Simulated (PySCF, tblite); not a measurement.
# C₂H₄S: Lewis adducts, NMR shifts, part 3 of 3

tblite 0.8.0 and PySCF 2.14.0. Atoms count from 0. The steps go on from the part before.

## (24) Spectra of the species

The job: settings as JSON, then the geometry in Å.

```
{"job": {"kind": "la", "atoms": [1], "partners": ["H-", "OH-"], "geom": {"xc": "PBE0", "basis": "ma-def2-SVP", "d3": "d3bj", "grid": 1}, "hess": 1, "level": {"xc": "wB97X", "basis": "ma-def2-TZVP", "d3": "d3bj", "solvents": ["dichloromethane"]}, "spectra": true}, "charge": 0, "multiplicity": 1}
C     -0.659746    -0.051860     0.122170
C      0.783003     0.130800    -0.177437
S      1.940790    -0.992705    -0.051996
H     -0.978807     0.680777     0.883902
H     -1.256272     0.169079    -0.780455
H     -0.882963    -1.068663     0.470457
H      1.060645     1.142272    -0.520970
```

The log of the run:

```text
nmr CC=S +0: GIAO PBE0/pcSseg-1 NMR shielding, non-relativistic, gas phase
nmr CC[S-] -1: GIAO PBE0/pcSseg-1 NMR shielding, non-relativistic, gas phase
nmr C[C@@H](O)[S-] -1: GIAO PBE0/pcSseg-1 NMR shielding, non-relativistic, gas phase
```

This step only lists the spectra that were run on the species above.

## (25) Single point (C₂H₄S): TPSSh-D3(BJ)/jun-cc-pV(T+d)Z

Geometry: PBE0-D3(BJ)/ma-def2-SVP.

The job: settings as JSON, then the geometry in Å.

```
{"job": {"kind": "sp", "xc": "TPSSh", "basis": "jun-cc-pV(T+d)Z", "d3": "d3bj", "grid": 3}, "charge": 0, "multiplicity": 1}
C     -0.659746    -0.051860     0.122170
C      0.783003     0.130800    -0.177437
S      1.940790    -0.992705    -0.051996
H     -0.978807     0.680777     0.883902
H     -1.256272     0.169079    -0.780455
H     -0.882963    -1.068663     0.470457
H      1.060645     1.142272    -0.520970
```

The log of the run:

```text
coarse grid: 26568 points
cycle   1  E = -476.8377240713  dE =  1.310e-01  |g| = 2.945e-01  |ddm| = 1.827e+00
cycle   2  E = -476.8169549232  dE =  2.077e-02  |g| = 4.034e-01  |ddm| = 6.100e-01
cycle   3  E = -476.8575039822  dE = -4.055e-02  |g| = 1.507e-01  |ddm| = 3.566e-01
cycle   4  E = -476.8635055469  dE = -6.002e-03  |g| = 3.756e-02  |ddm| = 1.109e-01
cycle   5  E = -476.8639069108  dE = -4.014e-04  |g| = 5.979e-03  |ddm| = 3.155e-02
cycle   6  E = -476.8639166332  dE = -9.722e-06  |g| = 1.677e-03  |ddm| = 5.145e-03
final grid: 86352 points
cycle   7  E = -476.8639379467  dE =  2.719e-07  |g| = 1.968e-03  |ddm| = 4.883e-03
cycle   8  E = -476.8639370083  dE =  9.384e-07  |g| = 2.752e-03  |ddm| = 2.611e-03
cycle   9  E = -476.8639387407  dE = -1.732e-06  |g| = 7.344e-04  |ddm| = 1.688e-03
cycle  10  E = -476.8639388976  dE = -1.569e-07  |g| = 6.682e-05  |ddm| = 4.985e-04
cycle  11  E = -476.8639388988  dE = -1.180e-09  |g| = 6.192e-06  |ddm| = 4.357e-05
converged SCF energy = -476.8639388988
```

Run time: 11 s. Hardware: 1 thread of Arm Neoverse V2, shared host; peak memory 0.8 GiB.

## (26) Single point (C₂H₅S−): TPSSh-D3(BJ)/jun-cc-pV(T+d)Z

Geometry: PBE0-D3(BJ)/ma-def2-SVP.

The job: settings as JSON, then the geometry in Å.

```
{"job": {"kind": "sp", "xc": "TPSSh", "basis": "jun-cc-pV(T+d)Z", "d3": "d3bj", "grid": 3}, "charge": -1, "multiplicity": 1}
C     -0.658390    -0.049255     0.079267
C      0.753418     0.042358    -0.487260
S      2.014633    -0.776375     0.542449
H     -0.697715     0.408046     1.082056
H     -1.406355     0.456070    -0.567704
H     -0.954381    -1.105057     0.197200
H      1.006642     1.112796    -0.621112
H      0.749698    -0.395402    -1.505221
```

The log of the run:

```text
coarse grid: 29040 points
cycle   1  E = -477.4116160337  dE = -1.801e-02  |g| = 5.129e-01  |ddm| = 1.760e+00
cycle   2  E = -474.8842114992  dE =  2.527e+00  |g| = 1.739e+00  |ddm| = 4.133e+02
cycle   3  E = -477.4752278176  dE = -2.591e+00  |g| = 3.408e-01  |ddm| = 4.133e+02
cycle   4  E = -477.5116054763  dE = -3.638e-02  |g| = 1.302e-01  |ddm| = 3.258e-01
cycle   5  E = -477.5165861886  dE = -4.981e-03  |g| = 6.820e-02  |ddm| = 2.727e-01
cycle   6  E = -477.5178172175  dE = -1.231e-03  |g| = 2.229e-02  |ddm| = 1.189e-01
cycle   7  E = -477.5179347004  dE = -1.175e-04  |g| = 4.589e-03  |ddm| = 2.650e-02
cycle   8  E = -477.5179401604  dE = -5.460e-06  |g| = 1.401e-03  |ddm| = 9.853e-03
final grid: 96160 points
cycle   9  E = -477.5179748761  dE =  2.013e-07  |g| = 1.737e-03  |ddm| = 8.314e-03
cycle  10  E = -477.5179742288  dE =  6.473e-07  |g| = 2.281e-03  |ddm| = 5.867e-03
cycle  11  E = -477.5179757809  dE = -1.552e-06  |g| = 2.728e-04  |ddm| = 4.094e-03
cycle  12  E = -477.5179758017  dE = -2.080e-08  |g| = 3.262e-05  |ddm| = 5.316e-04
cycle  13  E = -477.5179758020  dE = -2.807e-10  |g| = 9.454e-06  |ddm| = 4.617e-05
converged SCF energy = -477.5179758020
```

It took 15 s on 1 thread of Arm Neoverse V2, shared host; peak memory 0.82 GiB.

## (27) Single point (H−): TPSSh-D3(BJ)/aug-cc-pVQZ

Geometry: atom.

The job: settings as JSON, then the geometry in Å.

```
{"job": {"kind": "sp", "xc": "TPSSh", "basis": "aug-cc-pVQZ", "d3": "d3bj", "grid": 3}, "charge": -1, "multiplicity": 1}
H      0.000000     0.000000     0.000000
```

The log of the run:

```text
coarse grid: 2472 points
cycle   1  E = -0.4700372518  dE = -3.512e-02  |g| = 2.572e-01  |ddm| = 6.886e-01
cycle   2  E = -0.4323802582  dE =  3.766e-02  |g| = 2.214e-01  |ddm| = 2.957e+00
cycle   3  E = -0.5308542293  dE = -9.847e-02  |g| = 6.059e-02  |ddm| = 2.375e+00
cycle   4  E = -0.5335617425  dE = -2.708e-03  |g| = 1.965e-02  |ddm| = 1.298e-01
cycle   5  E = -0.5338819968  dE = -3.203e-04  |g| = 2.075e-03  |ddm| = 6.089e-02
cycle   6  E = -0.5338858789  dE = -3.882e-06  |g| = 1.710e-04  |ddm| = 8.517e-03
final grid: 9808 points
cycle   7  E = -0.5338796058  dE =  2.757e-09  |g| = 1.661e-04  |ddm| = 1.326e-03
cycle   8  E = -0.5338796023  dE =  3.537e-09  |g| = 1.786e-04  |ddm| = 1.480e-03
cycle   9  E = -0.5338796298  dE = -2.749e-08  |g| = 1.079e-06  |ddm| = 7.508e-04
cycle  10  E = -0.5338796298  dE = -1.506e-12  |g| = 9.583e-08  |ddm| = 1.112e-05
converged SCF energy = -0.5338796298
```

It took 0.19 s on 1 thread of Arm Neoverse V2, shared host.

## (28) Single point (C2H5S−): TPSSh-D3(BJ)/jun-cc-pV(T+d)Z in dichloromethane

Geometry: PBE0-D3(BJ)/ma-def2-SVP.

The job: settings as JSON, then the geometry in Å.

```
{"job": {"kind": "sp", "xc": "TPSSh", "basis": "jun-cc-pV(T+d)Z", "d3": "d3bj", "grid": 3, "solvent": "dichloromethane"}, "charge": -1, "multiplicity": 1}
C     -0.658390    -0.049255     0.079267
C      0.753418     0.042358    -0.487260
S      2.014633    -0.776375     0.542449
H     -0.697715     0.408046     1.082056
H     -1.406355     0.456070    -0.567704
H     -0.954381    -1.105057     0.197200
H      1.006642     1.112796    -0.621112
H      0.749698    -0.395402    -1.505221
```

The log of the run:

```text
final grid: 96160 points
cycle   1  E = -477.6081327563  dE = -3.797e-03  |g| = 6.050e-02  |ddm| = 7.598e-01
cycle   2  E = -477.6073765893  dE =  7.562e-04  |g| = 8.280e-02  |ddm| = 1.632e-01
cycle   3  E = -477.6094756094  dE = -2.099e-03  |g| = 5.783e-03  |ddm| = 8.133e-02
cycle   4  E = -477.6094819621  dE = -6.353e-06  |g| = 2.662e-03  |ddm| = 6.818e-03
cycle   5  E = -477.6094834309  dE = -1.469e-06  |g| = 1.201e-03  |ddm| = 3.258e-03
cycle   6  E = -477.6094837996  dE = -3.687e-07  |g| = 2.168e-04  |ddm| = 1.062e-03
cycle   7  E = -477.6094838108  dE = -1.126e-08  |g| = 7.451e-05  |ddm| = 2.666e-04
cycle   8  E = -477.6094838121  dE = -1.306e-09  |g| = 1.349e-05  |ddm| = 5.185e-05
converged SCF energy = -477.6094838121
```

It took 15 s on 1 thread of Arm Neoverse V2, shared host; peak memory 0.85 GiB.

## (29) Single point (C2H4S): TPSSh-D3(BJ)/jun-cc-pV(T+d)Z in dichloromethane

Geometry: PBE0-D3(BJ)/ma-def2-SVP.

The job: settings as JSON, then the geometry in Å.

```
{"job": {"kind": "sp", "xc": "TPSSh", "basis": "jun-cc-pV(T+d)Z", "d3": "d3bj", "grid": 3, "solvent": "dichloromethane"}, "charge": 0, "multiplicity": 1}
C     -0.659746    -0.051860     0.122170
C      0.783003     0.130800    -0.177437
S      1.940790    -0.992705    -0.051996
H     -0.978807     0.680777     0.883902
H     -1.256272     0.169079    -0.780455
H     -0.882963    -1.068663     0.470457
H      1.060645     1.142272    -0.520970
```

The log of the run:

```text
final grid: 86352 points
cycle   1  E = -476.8679565013  dE = -1.619e-04  |g| = 5.041e-02  |ddm| = 1.509e-01
cycle   2  E = -476.8648944915  dE =  3.062e-03  |g| = 1.160e-01  |ddm| = 1.141e-01
cycle   3  E = -476.8687547643  dE = -3.860e-03  |g| = 5.842e-03  |ddm| = 7.276e-02
cycle   4  E = -476.8687649374  dE = -1.017e-05  |g| = 1.579e-03  |ddm| = 6.708e-03
cycle   5  E = -476.8687655197  dE = -5.823e-07  |g| = 4.944e-04  |ddm| = 1.949e-03
cycle   6  E = -476.8687655656  dE = -4.597e-08  |g| = 1.658e-04  |ddm| = 6.254e-04
cycle   7  E = -476.8687655731  dE = -7.405e-09  |g| = 4.260e-05  |ddm| = 1.390e-04
converged SCF energy = -476.8687655731
```

Run time: 10 s. Hardware: 1 thread of Arm Neoverse V2, shared host; peak memory 0.8 GiB.

## (30) Single point (H−): TPSSh-D3(BJ)/aug-cc-pVQZ in dichloromethane

Geometry: atom.

The job: settings as JSON, then the geometry in Å.

```
{"job": {"kind": "sp", "xc": "TPSSh", "basis": "aug-cc-pVQZ", "d3": "d3bj", "grid": 3, "solvent": "dichloromethane"}, "charge": -1, "multiplicity": 1}
H      0.000000     0.000000     0.000000
```

The log of the run:

```text
final grid: 9808 points
cycle   1  E = -0.6416698459  dE = -2.404e-02  |g| = 9.456e-02  |ddm| = 8.612e-01
cycle   2  E = -0.6446205513  dE = -2.951e-03  |g| = 2.338e-02  |ddm| = 2.848e-01
cycle   3  E = -0.6450436263  dE = -4.231e-04  |g| = 5.120e-03  |ddm| = 8.923e-02
cycle   4  E = -0.6450525678  dE = -8.941e-06  |g| = 8.715e-05  |ddm| = 1.081e-02
cycle   5  E = -0.6450525762  dE = -8.485e-09  |g| = 7.531e-06  |ddm| = 7.774e-04
converged SCF energy = -0.6450525762
```

It took 0.15 s on 1 thread of Arm Neoverse V2, shared host.

## (31) Single point (C₂H₅OS−): TPSSh-D3(BJ)/jun-cc-pV(T+d)Z

Geometry: PBE0-D3(BJ)/ma-def2-SVP.

The job: settings as JSON, then the geometry in Å.

```
{"job": {"kind": "sp", "xc": "TPSSh", "basis": "jun-cc-pV(T+d)Z", "d3": "d3bj", "grid": 3}, "charge": -1, "multiplicity": 1}
C     -0.726540    -0.057473     0.226039
C      0.760932     0.253752     0.166112
S      1.774741    -1.137465    -0.396524
H     -1.290201     0.794967     0.650838
H     -1.111679    -0.272807    -0.782619
H     -0.893518    -0.946345     0.855576
H      0.908066     1.109380    -0.525320
O      1.178854     0.694842     1.467534
H      1.927862     0.108186     1.644297
```

The log of the run:

```text
coarse grid: 34216 points
cycle   1  E = -552.6308591221  dE =  2.279e-01  |g| = 7.814e-01  |ddm| = 1.975e+00
cycle   2  E = -552.1627007966  dE =  4.682e-01  |g| = 1.502e+00  |ddm| = 7.603e+01
cycle   3  E = -552.7746284947  dE = -6.119e-01  |g| = 1.625e-01  |ddm| = 7.577e+01
cycle   4  E = -552.7808723998  dE = -6.244e-03  |g| = 8.778e-02  |ddm| = 3.901e-01
cycle   5  E = -552.7826955342  dE = -1.823e-03  |g| = 1.969e-02  |ddm| = 1.993e-01
cycle   6  E = -552.7827537694  dE = -5.824e-05  |g| = 9.155e-03  |ddm| = 3.284e-02
cycle   7  E = -552.7827762385  dE = -2.247e-05  |g| = 1.530e-03  |ddm| = 2.762e-02
cycle   8  E = -552.7827766092  dE = -3.707e-07  |g| = 6.863e-04  |ddm| = 3.747e-03
final grid: 110240 points
cycle   9  E = -552.7828286799  dE =  1.892e-07  |g| = 1.248e-03  |ddm| = 6.705e-03
cycle  10  E = -552.7828277747  dE =  9.052e-07  |g| = 2.243e-03  |ddm| = 2.934e-03
cycle  11  E = -552.7828290822  dE = -1.307e-06  |g| = 1.267e-04  |ddm| = 1.872e-03
cycle  12  E = -552.7828290862  dE = -4.073e-09  |g| = 2.128e-05  |ddm| = 1.749e-04
converged SCF energy = -552.7828290862
```

Wall time 20 s (1 thread of Arm Neoverse V2, shared host); peak memory 0.88 GiB.

## (32) Single point (HO−): TPSSh-D3(BJ)/jun-cc-pV(T+d)Z

Geometry: PBE0-D3(BJ)/ma-def2-SVP.

The job: settings as JSON, then the geometry in Å.

```
{"job": {"kind": "sp", "xc": "TPSSh", "basis": "jun-cc-pV(T+d)Z", "d3": "d3bj", "grid": 3}, "charge": -1, "multiplicity": 1}
O     -0.080164    -0.301277     0.352455
H      0.085667     0.303806    -0.380751
```

The log of the run:

```text
coarse grid: 7656 points
cycle   1  E = -75.5664094296  dE =  1.016e-01  |g| = 1.092e+00  |ddm| = 7.458e-01
cycle   2  E = -72.3196699447  dE =  3.247e+00  |g| = 3.100e+00  |ddm| = 3.678e+00
cycle   3  E = -75.7995375468  dE = -3.480e+00  |g| = 2.859e-01  |ddm| = 3.427e+00
cycle   4  E = -75.8234157210  dE = -2.388e-02  |g| = 5.306e-02  |ddm| = 2.414e-01
cycle   5  E = -75.8239614016  dE = -5.457e-04  |g| = 1.207e-02  |ddm| = 3.498e-02
cycle   6  E = -75.8239866041  dE = -2.520e-05  |g| = 3.395e-03  |ddm| = 1.330e-02
cycle   7  E = -75.8239888211  dE = -2.217e-06  |g| = 9.027e-04  |ddm| = 1.495e-03
final grid: 23896 points
cycle   8  E = -75.8240176147  dE =  1.063e-06  |g| = 2.545e-03  |ddm| = 2.006e-03
cycle   9  E = -75.8240100273  dE =  7.587e-06  |g| = 6.787e-03  |ddm| = 5.396e-03
cycle  10  E = -75.8240188581  dE = -8.831e-06  |g| = 6.227e-06  |ddm| = 3.922e-03
cycle  11  E = -75.8240188581  dE = -8.839e-12  |g| = 1.227e-06  |ddm| = 5.404e-06
converged SCF energy = -75.8240188581
```

Run time: 0.54 s. Hardware: 1 thread of Arm Neoverse V2, shared host.

## (33) Single point (C2H5OS−): TPSSh-D3(BJ)/jun-cc-pV(T+d)Z in dichloromethane

Geometry: PBE0-D3(BJ)/ma-def2-SVP.

The job: settings as JSON, then the geometry in Å.

```
{"job": {"kind": "sp", "xc": "TPSSh", "basis": "jun-cc-pV(T+d)Z", "d3": "d3bj", "grid": 3, "solvent": "dichloromethane"}, "charge": -1, "multiplicity": 1}
C     -0.726540    -0.057473     0.226039
C      0.760932     0.253752     0.166112
S      1.774741    -1.137465    -0.396524
H     -1.290201     0.794967     0.650838
H     -1.111679    -0.272807    -0.782619
H     -0.893518    -0.946345     0.855576
H      0.908066     1.109380    -0.525320
O      1.178854     0.694842     1.467534
H      1.927862     0.108186     1.644297
```

The log of the run:

```text
final grid: 110240 points
cycle   1  E = -552.8683377080  dE = -2.565e-03  |g| = 4.721e-02  |ddm| = 7.310e-01
cycle   2  E = -552.8679695305  dE =  3.682e-04  |g| = 6.219e-02  |ddm| = 1.283e-01
cycle   3  E = -552.8691379540  dE = -1.168e-03  |g| = 6.523e-03  |ddm| = 6.261e-02
cycle   4  E = -552.8691437146  dE = -5.761e-06  |g| = 3.799e-03  |ddm| = 6.950e-03
cycle   5  E = -552.8691463187  dE = -2.604e-06  |g| = 9.510e-04  |ddm| = 3.427e-03
cycle   6  E = -552.8691464741  dE = -1.555e-07  |g| = 2.458e-04  |ddm| = 1.221e-03
cycle   7  E = -552.8691464867  dE = -1.253e-08  |g| = 1.147e-04  |ddm| = 2.645e-04
cycle   8  E = -552.8691464898  dE = -3.175e-09  |g| = 2.004e-05  |ddm| = 9.786e-05
converged SCF energy = -552.8691464898
```

Wall time 21 s (1 thread of Arm Neoverse V2, shared host); peak memory 0.95 GiB.

## (34) Single point (HO−): TPSSh-D3(BJ)/jun-cc-pV(T+d)Z in dichloromethane

Geometry: PBE0-D3(BJ)/ma-def2-SVP.

The job: settings as JSON, then the geometry in Å.

```
{"job": {"kind": "sp", "xc": "TPSSh", "basis": "jun-cc-pV(T+d)Z", "d3": "d3bj", "grid": 3, "solvent": "dichloromethane"}, "charge": -1, "multiplicity": 1}
O     -0.080164    -0.301277     0.352455
H      0.085667     0.303806    -0.380751
```

The log of the run:

```text
final grid: 23896 points
cycle   1  E = -75.9408459041  dE = -3.326e-04  |g| = 1.099e-01  |ddm| = 2.668e-01
cycle   2  E = -75.9290231752  dE =  1.182e-02  |g| = 2.749e-01  |ddm| = 1.962e-01
cycle   3  E = -75.9432654701  dE = -1.424e-02  |g| = 4.714e-03  |ddm| = 1.380e-01
cycle   4  E = -75.9432694341  dE = -3.964e-06  |g| = 1.065e-03  |ddm| = 3.379e-03
cycle   5  E = -75.9432696487  dE = -2.146e-07  |g| = 8.727e-05  |ddm| = 6.174e-04
cycle   6  E = -75.9432696501  dE = -1.440e-09  |g| = 1.685e-05  |ddm| = 7.435e-05
converged SCF energy = -75.9432696501
```

Wall time 0.49 s (1 thread of Arm Neoverse V2, shared host).

## (35) Lewis adducts: TPSSh-D3(BJ)/jun-cc-pV(T+d)Z

This step combines the energies above: geometries from PBE0-D3(BJ)/ma-def2-SVP, zero-point and thermal terms from PBE0-D3(BJ)/ma-def2-SVP.

The job: settings as JSON, then the geometry in Å.

```
{"job": {"kind": "la", "atoms": [1], "partners": ["H-", "OH-"], "geom": {"xc": "PBE0", "basis": "ma-def2-SVP", "d3": "d3bj", "grid": 1}, "hess": 1, "level": {"xc": "TPSSh", "basis": "jun-cc-pV(T+d)Z", "d3": "d3bj", "grid": 3, "solvents": ["dichloromethane"]}}, "charge": 0, "multiplicity": 1}
C     -0.659746    -0.051860     0.122170
C      0.783003     0.130800    -0.177437
S      1.940790    -0.992705    -0.051996
H     -0.978807     0.680777     0.883902
H     -1.256272     0.169079    -0.780455
H     -0.882963    -1.068663     0.470457
H      1.060645     1.142272    -0.520970
```

Output (the driver's rows laid out field by field):

```text
Lewis adducts, TPSSh-D3(BJ)/jun-cc-pV(T+d)Z // PBE0-D3(BJ)/ma-def2-SVP

row 1
  formula                 C2H5S
  charge                  -1
  multiplicity            1
  smiles                  CC[S-]
  kept                    yes
  pieces                  1
  point_group             Cs
  partner                 H-
  start_atom              1
  bound_to                1 C 1.108
  nearest                 1 C 1.108
  parent_bonds_kept       yes
  electronic              315.47
  enthalpy                292.14
  free_energy             260.01
  solution                dichloromethane 227.84
  partner_charge          0.097

row 2
  formula                 C2H5OS
  charge                  -1
  multiplicity            1
  smiles                  C[C@@H](O)[S-]
  kept                    yes
  pieces                  1
  point_group             C1
  partner                 OH-
  start_atom              1
  bound_to                1 C 1.436
  nearest                 1 C 1.436
  parent_bonds_kept       yes
  electronic              249.08
  enthalpy                235.67
  free_energy             191.65
  solution                dichloromethane 136.53
  partner_charge          -0.299
```

Run time: 94 s. Hardware: 1 thread of Arm Neoverse V2, shared host.

Energy given off on binding (kJ/mol, gas phase, 298 K for the thermal columns):

```tsv
partner	nearest atom	electronic	enthalpy	free energy
H-	C1, 1.11 Å	315.5	292.1	260.0
OH-	C1, 1.44 Å	249.1	235.7	191.7
```

Enthalpies in a continuum (kJ/mol, same sign): dichloromethane: H- 227.8, OH- 136.5.

## (36) Summary of results

This closing draws on all 3 parts.

```
                                                                 quantity                                                value
                                strongest single infrared mode (GFN2-xTB)                                 1321 cm⁻¹, 92 km/mol
                                             zero-point energy (GFN2-xTB)                                        32.8 kcal/mol
                                                              point group                                                   Cs
                                     rotational constants (main isotopes)                                49.22, 5.73, 5.30 GHz
                   binding enthalpy (−ΔH), H- (wB97X-D3(BJ)/ma-def2-TZVP)                                         295.3 kJ/mol
                  binding enthalpy (−ΔH), OH- (wB97X-D3(BJ)/ma-def2-TZVP)                                         246.2 kJ/mol
shieldings of C, H, S (PBE0/pcSseg-1, a mean where the table joins atoms)  C1 -80.4, C0 140.9, H6 20.1, H3 28.3, S2 -601.2 ppm
                binding enthalpy (−ΔH), H- (TPSSh-D3(BJ)/jun-cc-pV(T+d)Z)                                         292.1 kJ/mol
               binding enthalpy (−ΔH), OH- (TPSSh-D3(BJ)/jun-cc-pV(T+d)Z)                                         235.7 kJ/mol
```

In words: No mode is imaginary among the 15: a minimum at this level. The strongest single mode, at 1321 cm⁻¹, moves mainly C1 and H6. GFN2-xTB is a fitted tight-binding method: band positions and strengths are rough. Its intensities can rank the bands wrongly. Relaxing lowered the energy by 0.018 eV in 3 steps; the close pair that moved most is C1–H6, from 1.087 to 1.104 Å (PBE0/ma-def2-SVP). At wB97X-D3(BJ)/ma-def2-TZVP the binding enthalpy (−ΔH) runs from 246.2 kJ/mol (OH-) to 295.3 kJ/mol (H-). At PBE0/pcSseg-1: The widest tensor belongs to S2: span 2686 ppm, with a paramagnetic part of -1657 ppm. At TPSSh-D3(BJ)/jun-cc-pV(T+d)Z the binding enthalpy (−ΔH) runs from 235.7 kJ/mol (OH-) to 292.1 kJ/mol (H-).

The anion's highest level is positive in at least one run, so there the basis alone may hold the extra electron.
